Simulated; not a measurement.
Consider vertical energies of changing the electron count of C3H7NS, SMILES CN1CSC1 (the DFT code, driven from Python).

The script, `ip_c3h7ns.py`:
```python
"""Vertical ionisation energy of C3H7NS."""

import dft as az
from ase import Atoms

BASIS_SET = "def2-TZVP"
XC = "PBE0"


def energy(molecule, charge=0, unpaired=0):
    calc = (
        molecule.calculation()
        .basis(gaussian=BASIS_SET)
        .functional(XC)
        .accuracy("medium")
        .scf(lower_state_search="off")
    )
    if charge:
        calc = calc.charge(charge)
    if unpaired:
        calc = calc.spin("collinear", total=unpaired)
    return calc.run().report["free_energy_ev"]

atoms = Atoms(["C", "N", "C", "S", "C", "H", "H", "H", "H", "H", "H", "H"], positions=[
    (-1.0495, 0.4021, 0.6792),
    (0.0859, -0.3763, 0.4756),
    (1.2125, 0.4644, 0.115),
    (1.9139, -0.9406, -0.8511),
    (0.0287, -1.0904, -0.8249),
    (-1.9767, -0.1753, 0.8115),
    (-1.2765, 1.1209, -0.1708),
    (-0.9526, 1.0761, 1.5631),
    (1.8769, 0.7592, 1.0219),
    (1.0436, 1.3584, -0.4485),
    (-0.4805, -0.5606, -1.6122),
    (-0.3488, -2.093, -0.7248),
])
mol = az.Crystal.molecule_from_ase(atoms)

# total-energy differences at one geometry
parent = energy(mol, 0, 0)
cation = energy(mol, 1, 1)
print(f"E(N)   = {parent:.5f} eV")
print(f"E(N-1) = {cation:.5f} eV  (1 unpaired)")
print(f"vertical ionisation energy {cation - parent:.3f} eV")
```

What does it cost to change the electron count at this fixed geometry?

At this unrelaxed geometry removing an electron costs 8.70 eV.

The run itself:

```console
$ python ip_c3h7ns.py
E(N)   = -15541.55759 eV
E(N-1) = -15532.85691 eV  (1 unpaired)
vertical ionisation energy 8.701 eV
```

What to keep in mind:
- The settings weren't tested for convergence.
- The geometry is a force-field or estimated start, not a minimum of this method, and the basis set is short of its limit. All parts are taken at fixed geometry, without zero-point energy. At an unrelaxed start these energies can be a whole eV from those at the minimum, and a small affinity can change sign.
- Run time: 21 s on 1 thread of Arm Neoverse V1, with other jobs on the host, peak memory 0.6 GiB.
